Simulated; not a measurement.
## High-frequency dielectric constant of zinc-blende BAs at several levels of theory

No measured value is used here.

| level (code) | value | cell (Å³/atom) |
|---|---|---|
| LDA | 9.66 ± 0.03 | 13.25 |
| PBE | 9.86 ± 0.03 | 13.90 |
| PBEsol | 9.87 ± 0.03 | 13.55 |
| PBE-D3(BJ) | 9.74 ± 0.03 | 13.52 |
| r²SCAN | 9.30 | 13.68 |

A ± on a computed value is a rough bar: the spread of its extrapolation, a floor set from checks against published values, or a statistical error. Each level is taken at its own relaxed cell. Cutoffs differ between the levels. The program's density-functional and Hartree–Fock values are scalar-relativistic unless marked +SOC, with PAW data made under PBE.

The program is a quantum-chemistry and plane-wave code.
